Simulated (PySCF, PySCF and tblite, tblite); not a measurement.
# C3H9N: conformers and averaged spectra, part 3 of 4

PySCF and tblite. Atoms count from 0. Earlier steps stand in the parts before.

## 11. Couplings, conformer 3: B3LYP/pcJ-1

What the job is given:

```
{"job": {"xc": "B3LYP", "basis": "pcJ-1", "kind": "j"}, "charge": 0, "multiplicity": 1}
C     -1.745228    -0.233831    -0.148849
C     -0.415916     0.354533    -0.602331
C      0.766461    -0.301522     0.106694
N      2.016638     0.221328    -0.422570
H     -1.881318    -0.092750     0.921602
H     -1.781992    -1.300204    -0.359881
H     -2.571538     0.247452    -0.666205
H     -0.402130     1.428663    -0.401333
H     -0.292331     0.216628    -1.677233
H      0.660422    -0.155852     1.196502
H      0.754203    -1.378140    -0.087548
H      2.080888     1.218559    -0.244191
H      2.807452    -0.224376     0.029539
```

What it wrote:

```text
coarse grid: 9904 points
cycle   1  E = -174.4158259890  dE =  1.445e-01  |g| = 4.876e-01  |ddm| = 2.531e+00
cycle   2  E = -174.3835128429  dE =  3.231e-02  |g| = 6.227e-01  |ddm| = 9.270e-01
cycle   3  E = -174.4741040153  dE = -9.059e-02  |g| = 3.834e-02  |ddm| = 5.162e-01
cycle   4  E = -174.4742491988  dE = -1.452e-04  |g| = 2.487e-02  |ddm| = 3.909e-02
cycle   5  E = -174.4743771482  dE = -1.279e-04  |g| = 4.908e-03  |ddm| = 2.060e-02
cycle   6  E = -174.4743821714  dE = -5.023e-06  |g| = 7.699e-04  |ddm| = 4.091e-03
final grid: 92968 points
cycle   7  E = -174.5044248540  dE = -7.777e-05  |g| = 6.362e-03  |ddm| = 1.929e-02
cycle   8  E = -174.5044193283  dE =  5.526e-06  |g| = 7.934e-03  |ddm| = 1.058e-02
cycle   9  E = -174.5044346768  dE = -1.535e-05  |g| = 2.729e-04  |ddm| = 6.053e-03
cycle  10  E = -174.5044346790  dE = -2.189e-09  |g| = 2.350e-04  |ddm| = 3.471e-04
cycle  11  E = -174.5044346904  dE = -1.138e-08  |g| = 3.004e-05  |ddm| = 1.760e-04
cycle  12  E = -174.5044346906  dE = -1.710e-10  |g| = 9.850e-06  |ddm| = 3.243e-05
converged SCF energy = -174.5044346906

Indirect spin-spin couplings (Hz)
  i      j    bonds     total        FC       PSO       DSO        SD
  0 C    1 C    1     33.930    33.967    -0.204     0.167         -
  0 C    2 C    2      1.191     1.371    -0.186     0.007         -
  0 C    3 N    3     -3.667    -3.716     0.034     0.030    -0.014
  0 C    4 H    1    130.235   128.357     1.275     0.603         -
  0 C    5 H    1    131.568   129.713     1.251     0.604         -
  0 C    6 H    1    131.891   130.044     1.274     0.573         -
  0 C    7 H    2     -3.457    -3.461     0.231    -0.227         -
  0 C    8 H    2     -3.320    -3.311     0.226    -0.236         -
  0 C    9 H    3      1.574     1.576     0.000    -0.002         -
  0 C   10 H    3      2.571     2.570    -0.001     0.003         -
  0 C   11 H    4     -0.296    -0.262     0.242    -0.276         -
  0 C   12 H    4      1.371     1.400     0.334    -0.363         -
  1 C    2 C    1     37.088    37.549    -0.669     0.209         -
  1 C    3 N    2     -4.296    -4.478     0.154    -0.001     0.028
  1 C    4 H    2     -4.194    -4.245     0.254    -0.203         -
  1 C    5 H    2     -3.737    -3.786     0.251    -0.201         -
  1 C    6 H    2     -3.073    -3.094     0.237    -0.216         -
  1 C    7 H    1    131.035   129.181     1.005     0.849         -
  1 C    8 H    1    136.101   134.448     0.812     0.841         -
  1 C    9 H    2     -0.921    -0.864     0.073    -0.130         -
  1 C   10 H    2     -4.264    -4.227     0.099    -0.136         -
  1 C   11 H    3      1.315     1.308     0.011    -0.004         -
  1 C   12 H    3     12.032    12.081     0.539    -0.588         -
  2 C    3 N    1     -4.503    -3.592    -0.073    -0.070    -0.768
  2 C    4 H    3      3.038     3.048    -0.046     0.036         -
  2 C    5 H    3      3.176     3.187    -0.047     0.035         -
  2 C    6 H    3     13.770    13.791     0.402    -0.423         -
  2 C    7 H    2     -4.281    -4.216     0.055    -0.120         -
  2 C    8 H    2     -4.829    -4.790     0.073    -0.113         -
  2 C    9 H    1    133.888   132.441     0.551     0.896         -
  2 C   10 H    1    139.910   138.538     0.479     0.893         -
  2 C   11 H    2     -2.645    -2.732     0.487    -0.399         -
  2 C   12 H    2     -1.873    -1.885     0.440    -0.428         -
  3 N    4 H    4      0.316     0.308    -0.088     0.109    -0.012
  3 N    5 H    4      0.202     0.173    -0.060     0.098    -0.010
  3 N    6 H    4     -0.744    -0.758    -0.110     0.125    -0.001
  3 N    7 H    3     -1.560    -1.510    -0.088     0.013     0.024
  3 N    8 H    3     -1.406    -1.451     0.054    -0.021     0.012
  3 N    9 H    2      0.387     0.382    -0.179     0.149     0.035
  3 N   10 H    2     -3.304    -3.214    -0.188     0.090     0.007
  3 N   11 H    1    -65.176   -61.744    -2.964    -0.244    -0.225
  3 N   12 H    1    -66.059   -62.630    -2.969    -0.230    -0.230
  4 H    5 H    2    -12.817   -12.914     2.808    -2.710         -
  4 H    6 H    2    -13.514   -13.603     2.892    -2.804         -
  4 H    7 H    3      4.065     4.177     0.467    -0.579         -
  4 H    8 H    3     15.851    15.960     2.826    -2.936         -
  4 H    9 H    4     -0.234    -0.273    -1.234     1.274         -
  4 H   10 H    4     -0.384    -0.285     0.448    -0.547         -
  4 H   12 H    5     -0.223    -0.142     1.039    -1.120         -
  5 H    6 H    2    -13.531   -13.615     2.891    -2.807         -
  5 H    7 H    3     15.252    15.359     2.822    -2.929         -
  5 H    8 H    3      4.180     4.296     0.465    -0.580         -
  5 H    9 H    4     -0.340    -0.244     0.478    -0.574         -
  5 H   10 H    4     -0.238    -0.279    -1.263     1.303         -
  5 H   12 H    5     -0.213    -0.132     0.998    -1.078         -
  6 H    7 H    3      3.783     3.903     0.427    -0.547         -
  6 H    8 H    3      3.787     3.915     0.457    -0.586         -
  6 H    9 H    4     -0.492    -0.412     1.475    -1.555         -
  6 H   10 H    4     -0.321    -0.240     1.478    -1.559         -
  6 H   11 H    5     -0.155    -0.097     0.929    -0.988         -
  6 H   12 H    5      0.319     0.392     1.395    -1.468         -
  7 H    8 H    2    -12.565   -12.721     2.362    -2.205         -
  7 H    9 H    3      4.804     4.901     0.309    -0.406         -
  7 H   10 H    3     13.218    13.354     2.761    -2.897         -
  7 H   11 H    4     -0.199    -0.237    -1.388     1.426         -
  7 H   12 H    4     -0.373    -0.256     1.968    -2.085         -
  8 H    9 H    3     12.052    12.176     2.756    -2.881         -
  8 H   10 H    3      4.173     4.257     0.342    -0.427         -
  8 H   11 H    4     -0.325    -0.208     0.515    -0.632         -
  8 H   12 H    4     -0.308    -0.181     1.920    -2.047         -
  9 H   10 H    2     -9.701    -9.789     2.203    -2.115         -
  9 H   11 H    3      2.836     3.041     0.707    -0.912         -
  9 H   12 H    3      1.989     2.208     0.718    -0.937         -
 10 H   11 H    3     16.770    16.901     3.642    -3.772         -
 10 H   12 H    3      2.707     2.856     0.559    -0.707         -
 11 H   12 H    2     -8.814    -9.529     5.284    -4.568         -
```

Wall time 18 s (1 thread of Arm Neoverse V1, shared host); peak memory 0.87 GiB.

This run: HOMO -6.38 eV, LUMO 1.26 eV; dipole 1.28 D.

## 12. Couplings, conformer 4: B3LYP/pcJ-1

What the job is given:

```
{"job": {"xc": "B3LYP", "basis": "pcJ-1", "kind": "j"}, "charge": 0, "multiplicity": 1}
C     -1.491991     0.050858    -0.550784
C     -0.381095    -0.774252     0.085113
C      0.774375     0.106816     0.557294
N      1.374641     0.796797    -0.574144
H     -2.270454    -0.595863    -0.948945
H     -1.083337     0.653372    -1.356903
H     -1.936994     0.717395     0.184257
H     -0.000623    -1.495319    -0.642755
H     -0.770882    -1.333642     0.938164
H      0.393844     0.870426     1.241993
H      1.495908    -0.516898     1.115165
H      1.762944     0.122397    -1.226120
H      2.129274     1.398400    -0.263555
```

What it wrote:

```text
coarse grid: 9904 points
cycle   1  E = -174.4131448332  dE =  1.482e-01  |g| = 4.949e-01  |ddm| = 2.523e+00
cycle   2  E = -174.3729618920  dE =  4.018e-02  |g| = 6.546e-01  |ddm| = 9.528e-01
cycle   3  E = -174.4730367488  dE = -1.001e-01  |g| = 4.204e-02  |ddm| = 5.517e-01
cycle   4  E = -174.4732557542  dE = -2.190e-04  |g| = 2.407e-02  |ddm| = 4.568e-02
cycle   5  E = -174.4733730023  dE = -1.172e-04  |g| = 6.006e-03  |ddm| = 2.118e-02
cycle   6  E = -174.4733805182  dE = -7.516e-06  |g| = 6.947e-04  |ddm| = 4.414e-03
final grid: 92968 points
cycle   7  E = -174.5043352582  dE = -7.205e-05  |g| = 6.418e-03  |ddm| = 1.413e-02
cycle   8  E = -174.5043284996  dE =  6.759e-06  |g| = 8.342e-03  |ddm| = 1.109e-02
cycle   9  E = -174.5043452160  dE = -1.672e-05  |g| = 3.640e-04  |ddm| = 6.409e-03
cycle  10  E = -174.5043452221  dE = -6.073e-09  |g| = 3.110e-04  |ddm| = 4.718e-04
cycle  11  E = -174.5043452414  dE = -1.939e-08  |g| = 4.067e-05  |ddm| = 2.333e-04
cycle  12  E = -174.5043452418  dE = -3.218e-10  |g| = 6.480e-06  |ddm| = 3.570e-05
converged SCF energy = -174.5043452418

Indirect spin-spin couplings (Hz)
  i      j    bonds     total        FC       PSO       DSO        SD
  0 C    1 C    1     34.621    34.719    -0.270     0.172         -
  0 C    2 C    2     -1.405    -1.267    -0.142     0.004         -
  0 C    3 N    3     -1.865    -1.916     0.056    -0.004    -0.002
  0 C    4 H    1    129.579   127.651     1.331     0.597         -
  0 C    5 H    1    136.645   134.975     1.023     0.646         -
  0 C    6 H    1    130.702   128.801     1.269     0.633         -
  0 C    7 H    2     -2.547    -2.559     0.222    -0.210         -
  0 C    8 H    2     -3.637    -3.601     0.201    -0.237         -
  0 C    9 H    3      3.711     3.660     0.032     0.019         -
  0 C   10 H    3      7.482     7.526     0.421    -0.465         -
  0 C   11 H    4     -0.240    -0.216     0.130    -0.153         -
  1 C    2 C    1     36.471    36.799    -0.536     0.208         -
  1 C    3 N    2     -3.091    -3.234     0.121    -0.001     0.022
  1 C    4 H    2     -2.796    -2.804     0.219    -0.211         -
  1 C    5 H    2     -4.888    -4.934     0.208    -0.162         -
  1 C    6 H    2     -3.621    -3.637     0.207    -0.191         -
  1 C    7 H    1    130.947   129.103     0.993     0.851         -
  1 C    8 H    1    132.054   130.253     0.988     0.813         -
  1 C    9 H    2     -4.098    -4.085     0.124    -0.136         -
  1 C   10 H    2     -0.672    -0.580     0.046    -0.139         -
  1 C   11 H    3      1.560     1.506     0.059    -0.005         -
  1 C   12 H    3     11.573    11.638     0.530    -0.595         -
  2 C    3 N    1     -4.770    -3.913    -0.028    -0.072    -0.758
  2 C    4 H    3     11.188    11.234     0.393    -0.439         -
  2 C    5 H    3      2.996     3.032    -0.051     0.015         -
  2 C    6 H    3      2.657     2.666    -0.012     0.002         -
  2 C    7 H    2     -4.449    -4.423     0.090    -0.116         -
  2 C    8 H    2     -1.442    -1.380     0.055    -0.117         -
  2 C    9 H    1    139.769   138.392     0.483     0.895         -
  2 C   10 H    1    134.124   132.658     0.597     0.868         -
  2 C   11 H    2     -2.547    -2.623     0.463    -0.387         -
  2 C   12 H    2     -1.791    -1.790     0.420    -0.422         -
  3 N    5 H    4      0.167     0.129     0.153    -0.140     0.024
  3 N    6 H    4      0.241     0.207    -0.021     0.049     0.006
  3 N    7 H    3     -2.410    -2.329    -0.105     0.002     0.021
  3 N    8 H    3     -5.899    -5.950    -0.143     0.201    -0.007
  3 N    9 H    2     -3.679    -3.579    -0.189     0.084     0.004
  3 N   10 H    2      0.392     0.373    -0.166     0.148     0.037
  3 N   11 H    1    -65.331   -61.898    -2.951    -0.257    -0.225
  3 N   12 H    1    -67.169   -63.768    -2.930    -0.239    -0.231
  4 H    5 H    2    -13.026   -13.120     2.860    -2.766         -
  4 H    6 H    2    -13.092   -13.191     2.874    -2.775         -
  4 H    7 H    3      4.088     4.197     0.311    -0.420         -
  4 H    8 H    3      3.084     3.221     0.582    -0.719         -
  4 H    9 H    4     -0.281    -0.203     1.545    -1.623         -
  4 H   10 H    4      1.319     1.375     1.707    -1.763         -
  4 H   12 H    5     -0.160    -0.058     1.680    -1.783         -
  5 H    6 H    2    -13.567   -13.667     2.691    -2.590         -
  5 H    7 H    3      3.496     3.611     0.469    -0.584         -
  5 H    8 H    3     15.640    15.754     2.812    -2.926         -
  5 H    9 H    4     -0.451    -0.328     0.268    -0.391         -
  5 H   10 H    4     -0.759    -0.640     1.683    -1.803         -
  6 H    7 H    3     14.646    14.759     2.800    -2.912         -
  6 H    8 H    3      4.831     4.948     0.379    -0.496         -
  6 H    9 H    4     -0.250    -0.294    -1.239     1.284         -
  6 H   10 H    4     -0.270    -0.177     1.418    -1.512         -
  7 H    8 H    2    -13.293   -13.443     2.437    -2.287         -
  7 H    9 H    3     13.362    13.496     2.762    -2.896         -
  7 H   10 H    3      3.167     3.274     0.416    -0.523         -
  7 H   12 H    4     -0.248    -0.138     1.999    -2.109         -
  8 H    9 H    3      2.403     2.497     0.453    -0.547         -
  8 H   10 H    3      3.242     3.329     0.058    -0.144         -
  8 H   11 H    4     -0.522    -0.418     1.623    -1.727         -
  8 H   12 H    4      2.205     2.304     2.035    -2.134         -
  9 H   10 H    2    -10.268   -10.342     2.263    -2.190         -
  9 H   11 H    3     16.720    16.847     3.627    -3.754         -
  9 H   12 H    3      2.651     2.790     0.542    -0.681         -
 10 H   11 H    3      2.862     3.070     0.704    -0.911         -
 10 H   12 H    3      2.039     2.261     0.741    -0.963         -
 11 H   12 H    2     -8.769    -9.485     5.249    -4.533         -
```

Run time: 18 s. Hardware: 1 thread of Arm Neoverse V1, shared host; peak memory 0.87 GiB.

In short: HOMO -6.40 eV, LUMO 1.20 eV; dipole 1.40 D.

## 13. Couplings, conformer 5: B3LYP/pcJ-1

What the job is given:

```
{"job": {"xc": "B3LYP", "basis": "pcJ-1", "kind": "j"}, "charge": 0, "multiplicity": 1}
C     -1.383085    -0.346674     0.417536
C     -0.583649     0.625038    -0.443625
C      0.926275     0.503159    -0.235113
N      1.432780    -0.721703    -0.834940
H     -2.449284    -0.180579     0.282147
H     -1.146682    -0.208635     1.471322
H     -1.166458    -1.376773     0.144802
H     -0.883683     1.646977    -0.203206
H     -0.799655     0.443612    -1.497142
H      1.424171     1.336622    -0.739621
H      1.148173     0.582987     0.843958
H      1.036404    -1.530123    -0.367823
H      2.440305    -0.773422    -0.732606
```

What it wrote:

```text
coarse grid: 9904 points
cycle   1  E = -174.4137869149  dE =  1.447e-01  |g| = 4.898e-01  |ddm| = 2.523e+00
cycle   2  E = -174.3776964089  dE =  3.609e-02  |g| = 6.377e-01  |ddm| = 9.315e-01
cycle   3  E = -174.4723730361  dE = -9.468e-02  |g| = 4.389e-02  |ddm| = 5.288e-01
cycle   4  E = -174.4726317045  dE = -2.587e-04  |g| = 2.335e-02  |ddm| = 4.584e-02
cycle   5  E = -174.4727402543  dE = -1.085e-04  |g| = 6.521e-03  |ddm| = 2.025e-02
cycle   6  E = -174.4727492731  dE = -9.019e-06  |g| = 7.769e-04  |ddm| = 5.231e-03
final grid: 92968 points
cycle   7  E = -174.5035684673  dE = -7.891e-05  |g| = 6.424e-03  |ddm| = 1.920e-02
cycle   8  E = -174.5035623430  dE =  6.124e-06  |g| = 8.136e-03  |ddm| = 1.069e-02
cycle   9  E = -174.5035784613  dE = -1.612e-05  |g| = 3.177e-04  |ddm| = 6.160e-03
cycle  10  E = -174.5035784661  dE = -4.802e-09  |g| = 2.641e-04  |ddm| = 4.077e-04
cycle  11  E = -174.5035784800  dE = -1.390e-08  |g| = 3.811e-05  |ddm| = 1.939e-04
cycle  12  E = -174.5035784803  dE = -2.755e-10  |g| = 8.004e-06  |ddm| = 3.508e-05
converged SCF energy = -174.5035784803

Indirect spin-spin couplings (Hz)
  i      j    bonds     total        FC       PSO       DSO        SD
  0 C    1 C    1     34.270    34.336    -0.237     0.170         -
  0 C    2 C    2     -1.382    -1.219    -0.165     0.002         -
  0 C    3 N    3     -0.878    -0.901     0.012     0.004     0.007
  0 C    4 H    1    132.445   130.608     1.251     0.586         -
  0 C    5 H    1    130.810   128.947     1.240     0.623         -
  0 C    6 H    1    129.583   127.666     1.277     0.640         -
  0 C    7 H    2     -3.509    -3.477     0.193    -0.225         -
  0 C    8 H    2     -2.572    -2.577     0.221    -0.216         -
  0 C    9 H    3      9.552     9.604     0.410    -0.462         -
  0 C   10 H    3      5.264     5.227     0.010     0.027         -
  1 C    2 C    1     37.231    37.544    -0.520     0.208         -
  1 C    3 N    2     -3.987    -4.104     0.099    -0.000     0.018
  1 C    4 H    2     -3.281    -3.306     0.232    -0.208         -
  1 C    5 H    2     -3.832    -3.876     0.238    -0.195         -
  1 C    6 H    2     -3.822    -3.861     0.225    -0.186         -
  1 C    7 H    1    130.120   128.279     1.028     0.814         -
  1 C    8 H    1    135.792   134.144     0.807     0.840         -
  1 C    9 H    2     -3.967    -3.892     0.067    -0.142         -
  1 C   10 H    2     -0.582    -0.560     0.106    -0.128         -
  1 C   11 H    3      0.771     0.809    -0.004    -0.034         -
  1 C   12 H    3     11.545    11.611     0.522    -0.589         -
  2 C    3 N    1     -4.268    -3.404    -0.038    -0.071    -0.754
  2 C    4 H    3     11.610    11.668     0.372    -0.430         -
  2 C    5 H    3      3.693     3.709    -0.052     0.036         -
  2 C    6 H    3      1.833     1.900    -0.031    -0.037         -
  2 C    7 H    2     -1.658    -1.587     0.039    -0.110         -
  2 C    8 H    2     -4.836    -4.849     0.123    -0.110         -
  2 C    9 H    1    139.227   137.830     0.534     0.864         -
  2 C   10 H    1    133.758   132.310     0.552     0.896         -
  2 C   11 H    2     -2.808    -2.889     0.460    -0.379         -
  2 C   12 H    2     -1.919    -1.917     0.419    -0.421         -
  3 N    4 H    4      0.245     0.228    -0.125     0.129     0.014
  3 N    7 H    3     -6.862    -6.918    -0.127     0.195    -0.012
  3 N    8 H    3     -2.086    -2.101     0.037    -0.034     0.011
  3 N    9 H    2     -2.963    -2.893    -0.170     0.090     0.010
  3 N   10 H    2      0.671     0.678    -0.187     0.144     0.036
  3 N   11 H    1    -64.649   -61.226    -2.939    -0.258    -0.226
  3 N   12 H    1    -66.520   -63.071    -2.982    -0.236    -0.231
  4 H    5 H    2    -13.703   -13.791     2.841    -2.753         -
  4 H    6 H    2    -14.028   -14.133     2.791    -2.686         -
  4 H    7 H    3      4.940     5.060     0.349    -0.468         -
  4 H    8 H    3      2.842     2.966     0.509    -0.632         -
  4 H    9 H    4      1.045     1.103     1.676    -1.734         -
  4 H   10 H    4     -0.327    -0.242     1.446    -1.530         -
  4 H   11 H    5     -0.176    -0.137     0.865    -0.903         -
  4 H   12 H    5     -0.269    -0.170     1.643    -1.743         -
  5 H    6 H    2    -12.157   -12.274     2.755    -2.638         -
  5 H    7 H    3      3.427     3.542     0.552    -0.667         -
  5 H    8 H    3     14.972    15.077     2.813    -2.918         -
  5 H    9 H    4     -0.251    -0.149     1.381    -1.483         -
  5 H   10 H    4     -0.276    -0.327    -1.385     1.436         -
  6 H    7 H    3     16.358    16.467     2.805    -2.914         -
  6 H    8 H    3      4.915     5.013     0.311    -0.409         -
  6 H    9 H    4     -0.728    -0.598     1.674    -1.803         -
  6 H   10 H    4     -0.429    -0.298     0.431    -0.562         -
  6 H   12 H    5     -0.169    -0.096     1.235    -1.308         -
  7 H    8 H    2    -13.458   -13.582     2.469    -2.345         -
  7 H    9 H    3      5.627     5.712    -0.034    -0.050         -
  7 H   10 H    3      1.103     1.193     0.495    -0.585         -
  7 H   11 H    4     -0.653    -0.514     1.847    -1.986         -
  7 H   12 H    4      1.937     2.034     1.998    -2.095         -
  8 H    9 H    3      2.281     2.377     0.499    -0.596         -
  8 H   10 H    3     11.636    11.751     2.756    -2.871         -
  8 H   11 H    4     -0.384    -0.245     0.404    -0.542         -
  8 H   12 H    4     -0.218    -0.094     1.921    -2.046         -
  9 H   10 H    2    -10.590   -10.663     2.256    -2.182         -
  9 H   11 H    3     17.365    17.493     3.636    -3.764         -
  9 H   12 H    3      3.215     3.368     0.515    -0.668         -
 10 H   11 H    3      3.142     3.339     0.607    -0.805         -
 10 H   12 H    3      1.538     1.751     0.734    -0.948         -
 11 H   12 H    2     -9.048    -9.767     5.185    -4.466         -
```

Wall time 17 s (1 thread of Arm Neoverse V1, shared host); peak memory 0.87 GiB.

Key values: HOMO -6.40 eV, LUMO 1.14 eV; dipole 1.26 D.

[end of part 3 of 4]
